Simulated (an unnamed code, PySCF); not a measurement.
Molecule: C$_{2}$H$_{9}$Si$_{2}$ (charge 0, doublet). It need not be the lowest isomer of its formula. 
Structure (B3LYP-D3(BJ)/def2-TZVP (unnamed code) minimum search):
```xyz
13

C      1.8717    -0.7089     0.2315
Si     0.1926    -0.2861    -0.5025
C     -0.9998    -1.7296    -0.2898
Si    -0.6131     1.6682     0.4984
H      1.7925    -0.8838     1.3065
H      2.2741    -1.6147    -0.2276
H      2.5881     0.0986     0.0735
H      0.3431     0.0011    -1.9540
H     -1.9758    -1.5036    -0.7216
H     -0.6072    -2.6219    -0.7845
H     -1.1436    -1.9623     0.7670
H     -0.7064     1.6029     1.9830
H     -1.9098     2.1653    -0.0351
```
Charge 0, spin multiplicity 2.


Wanted: enthalpy of formation at 298 K (from the atomisation energy, B3LYP-D3(BJ)/def2-TZVP harmonic zero-point and thermal terms from PySCF, and the atoms' enthalpies of formation in the G2/97 table, which holds older values for B and Si; no spin-orbit terms, and no core term in the frozen-core levels), in eV. Cores are frozen in the correlated levels unless marked. Open shells are spin-unrestricted. Spin-orbit coupling is left out. Non-relativistic. The coupled-cluster limit lacks core correlation, which all-electron functionals hold. CBS marks a two-point X^-3 extrapolation of the correlation energy; Hartree-Fock from the larger set.

```json
[
 {"level": "PBE-D4/def2-TZVPD", "program": "unnamed code + dftd4", "enthalpy of formation at 298 K (eV)": "0.83", "minus last row": "-0.15"},
 {"level": "CAM-B3LYP-D3(BJ)/def2-TZVPD", "program": "unnamed code + dftd3", "enthalpy of formation at 298 K (eV)": "0.87", "minus last row": "-0.11"},
 {"level": "CAM-B3LYP-D4/def2-TZVPD", "program": "unnamed code + dftd4", "enthalpy of formation at 298 K (eV)": "0.88", "minus last row": "-0.10"},
 {"level": "wB97X-V/def2-TZVPD", "program": "unnamed code", "enthalpy of formation at 298 K (eV)": "0.84", "minus last row": "-0.14"},
 {"level": "B2GP-PLYP/def2-TZVPD", "program": "unnamed code", "enthalpy of formation at 298 K (eV)": "1.83", "minus last row": "0.85"},
 {"level": "CCSD(T)/cc-pVTZ", "program": "unnamed code", "enthalpy of formation at 298 K (eV)": "2.17", "minus last row": "1.19"},
 {"level": "CCSD(T)/CBS(cc-pV(T+d)Z,cc-pV(Q+d)Z)", "program": "unnamed code", "enthalpy of formation at 298 K (eV)": "0.98", "minus last row": "0.00"}
]
```
